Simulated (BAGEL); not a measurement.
# FCI/3-21G (density fitting with qzvpp-jkfit) run of [SiH3]− (SMILES [SiH3-])

What is the vertical ionisation energy of [SiH3]− at FCI/3-21G (density fitting with qzvpp-jkfit)? 

The results are computed with BAGEL 1.2.2.

2 further runs of the same task are left out: 2 that didn't finish.

**1. Starting point**

[SiH3]− has 4 atoms, charge -1, and is taken as a singlet. As SMILES, `[SiH3-]`. The shape is that of a PBE0-D4/def2-TZVPD optimisation.

Bond lengths: Si1–H2 1.546 Å, Si1–H3 1.546 Å, Si1–H4 1.546 Å. Angles: H2–Si1–H3 94.1°, H2–Si1–H4 94.1°, H3–Si1–H4 94.1°.

**2. A single-point energy at FCI/3-21G (density fitting with qzvpp-jkfit)**

input.json

```json
{ "bagel" : [

{
  "title" : "molecule",
  "basis" : "3-21g",
  "df_basis" : "qzvpp-jkfit",
  "angstrom" : "true",
  "geometry" : [
    { "atom" : "Si", "xyz" : [    0.539700,   -0.050700,   -0.300900 ] },
    { "atom" : "H", "xyz" : [    0.426600,    0.622300,    1.085900 ] },
    { "atom" : "H", "xyz" : [   -0.298500,   -1.283700,    0.106800 ] },
    { "atom" : "H", "xyz" : [   -0.667800,    0.712200,   -0.891800 ] }
  ]
},
{ "title" : "hf", "charge" : -1 },
{ "title" : "fci", "nstate" : 1, "charge" : -1, "ncore" : 5 }

]}
```

Run with:

```sh
BAGEL_NUM_THREADS=1 BAGEL input.json > input.out
```

Output:

```text
* using 1 threads per process

  ===============================================================
  ===============================================================

  *** Geometry ***

  { "atom" : "Si", "xyz" : [      1.019885,     -0.095809,     -0.568619 ] },
  { "atom" : "H", "xyz" : [      0.806157,      1.175977,      2.052054 ] },
  { "atom" : "H", "xyz" : [     -0.564083,     -2.425841,      0.201823 ] },
  { "atom" : "H", "xyz" : [     -1.261959,      1.345863,     -1.685258 ] },

  Number of auxiliary basis functions:      182

  Since a DF basis is specified, we compute 2- and 3-index integrals:
    o Being stored without compression. Storage requirement is 0.001 GB

  Number of basis functions:       19
  Number of electrons      :       17

    * METHOD: MOLECULE                             0.03

  *** RHF ***

  === Nuclear Repulsion ===
    15.0809836817

      * DIIS with orbital gradients will be used.

  === RHF iteration (3-21g) ===
      0       -289.06848496          0.01356062           0.00
      1       -289.08308191          0.00255794           0.00
      2       -289.08403822          0.00073497           0.00
      3       -289.08415688          0.00013519           0.00
      4       -289.08416215          0.00002062           0.00
      5       -289.08416223          0.00000098           0.00
      6       -289.08416223          0.00000011           0.00
      7       -289.08416223          0.00000001           0.00
      8       -289.08416223          0.00000000           0.00
    * SCF iteration converged.

    * Permanent dipole moment:
           (    0.160114,    -0.015039,    -0.089423) a.u.

    * METHOD: HF                                   0.04

  ---------------------------
        FCI calculation
  ---------------------------

  Performs exactly the same way as Knowles & Handy 1984 CPL

  o alpha-beta strings
      length:          2002
  o size of the space
      determinant space:  1002001
      spin-adapted space: 273273

  o single displacement lists (alpha)
      length:         44044
  o single displacement lists (beta)
      length:         44044
 Constructing space of all determinants that can formed by removing 1 electron from 4 alpha and 4 beta electrons.

 Space is made up of 4 determinants.
  o forming links

     guess   0:   closed 1111..........       open ..............

  === FCI iteration ===

      0  0      -289.08416223     3.50e-04      1.48
      1  0      -289.15772988     1.20e-04      1.45
      2  0      -289.16403345     3.77e-05      1.45
      3  0      -289.16459701     1.16e-05      1.50
      4  0      -289.16465421     3.67e-06      1.46
      5  0      -289.16465961     1.10e-06      1.44
      6  0      -289.16466009     3.30e-07      1.48
      7  0      -289.16466013     9.85e-08      1.47
      8  0      -289.16466013     3.12e-08      1.46
      9  0      -289.16466013     9.12e-09      1.50
     10  0      -289.16466013     2.40e-09      1.49
     11  0      -289.16466013     6.62e-10      1.47
     12  0      -289.16466013     1.95e-10      1.49
     13  0 *    -289.16466013     6.09e-11      1.27

     * ci vector, state   0, <S^2> = 0.0000
       2222..........    -0.9661536076
       222.2.........     0.0628236331
       222..2........     0.0628233029
       22.22.........     0.0538911794
       2.22.2........     0.0538807510

    * METHOD: FCI                                 21.08

  ===============================================================
```

Run time: 21 s. Hardware: 1 thread of Arm Neoverse V1, shared host; peak memory 0.71 GiB.

**3. Doublet neutral SiH3, same level**

calc.json

```json
{ "bagel" : [

{
  "title" : "molecule",
  "basis" : "3-21g",
  "df_basis" : "qzvpp-jkfit",
  "angstrom" : true,
  "geometry" : [
    { "atom" : "Si", "xyz" : [    0.539700,   -0.050700,   -0.300900 ] },
    { "atom" : "H", "xyz" : [    0.426600,    0.622300,    1.085900 ] },
    { "atom" : "H", "xyz" : [   -0.298500,   -1.283700,    0.106800 ] },
    { "atom" : "H", "xyz" : [   -0.667800,    0.712200,   -0.891800 ] }
  ]
},
{
  "title" : "hf",
  "charge" : 1
},
{
  "title" : "fci",
  "nstate" : 1,
  "ncore" : 5,
  "nspin" : 1
}

]}
```

Run with:

```sh
BAGEL_NUM_THREADS=1 BAGEL calc.json > calc.out
```

Output:

```text
* using 1 threads per process

  ===============================================================
  ===============================================================

  *** Geometry ***

  { "atom" : "Si", "xyz" : [      1.019885,     -0.095809,     -0.568619 ] },
  { "atom" : "H", "xyz" : [      0.806157,      1.175977,      2.052054 ] },
  { "atom" : "H", "xyz" : [     -0.564083,     -2.425841,      0.201823 ] },
  { "atom" : "H", "xyz" : [     -1.261959,      1.345863,     -1.685258 ] },

  Number of auxiliary basis functions:      182

  Since a DF basis is specified, we compute 2- and 3-index integrals:
    o Being stored without compression. Storage requirement is 0.001 GB

  Number of basis functions:       19
  Number of electrons      :       17

    * METHOD: MOLECULE                             0.03

  *** RHF ***

  === Nuclear Repulsion ===
    15.0809836817

      * DIIS with orbital gradients will be used.

  === RHF iteration (3-21g) ===
      0       -288.64697002          0.02257689           0.00
      1       -288.69041040          0.00482840           0.00
      2       -288.69140930          0.00089535           0.00
      3       -288.69147049          0.00016482           0.00
      4       -288.69147235          0.00003245           0.00
      5       -288.69147242          0.00000225           0.00
      6       -288.69147242          0.00000023           0.00
      7       -288.69147242          0.00000003           0.00
      8       -288.69147242          0.00000001           0.00
    * SCF iteration converged.

    * Permanent dipole moment:
           (   -0.765853,     0.071980,     0.426998) a.u.

    * METHOD: HF                                   0.04

  ---------------------------
        FCI calculation
  ---------------------------

  Performs exactly the same way as Knowles & Handy 1984 CPL

  o alpha-beta strings
      length:          1365
  o size of the space
      determinant space:  364364
      spin-adapted space: 182182

  o single displacement lists (alpha)
      length:         44044
  o single displacement lists (beta)
      length:         13104
 Constructing space of all determinants that can formed by removing 1 electron from 4 alpha and 3 beta electrons.

 Space is made up of 4 determinants.
  o forming links

     guess   0:   closed 111...........       open ...1..........

  === FCI iteration ===

      0  0      -289.03086217     6.16e-04      0.43
      1  0      -289.11711020     2.62e-04      0.42
      2  0      -289.12969254     8.96e-05      0.41
      3  0      -289.13099288     2.98e-05      0.41
      4  0      -289.13114746     1.09e-05      0.42
      5  0      -289.13116862     3.99e-06      0.42
      6  0      -289.13117115     1.34e-06      0.41
      7  0      -289.13117144     4.78e-07      0.42
      8  0      -289.13117147     1.67e-07      0.41
      9  0      -289.13117148     5.21e-08      0.41
     10  0      -289.13117148     1.67e-08      0.41
     11  0      -289.13117148     5.94e-09      0.43
     12  0      -289.13117148     2.17e-09      0.42
     13  0      -289.13117148     8.15e-10      0.42
     14  0      -289.13117148     2.92e-10      0.42
     15  0      -289.13117148     1.25e-10      0.43
     16  0 *    -289.13117148     6.83e-11      0.35

     * ci vector, state   0, <S^2> = 0.7500
       222a..........    -0.9542836247
       a222..........     0.0816151191
       22.a2.........    -0.0660213919
       2.2a.2........    -0.0660076954
       2a2a...b......    -0.0587698785
       22aa....b.....    -0.0587684451

    * METHOD: FCI                                  7.25

  ===============================================================
```

Wall time 7.5 s (1 thread of Arm Neoverse V1, shared host); peak memory 0.27 GiB.

**4. Results**

At FCI/3-21G (density fitting with qzvpp-jkfit), 5 core orbitals frozen:

| quantity | value |
| --- | --- |
| singlet [SiH3]−: total energy | -289.16466 Eh |
| doublet neutral SiH3: total energy | -289.13117 Eh |
| vertical detachment energy (to the doublet neutral) | 0.911 eV |

In words: The vertical ionisation energy comes to 0.91 eV (87.9 kJ/mol).
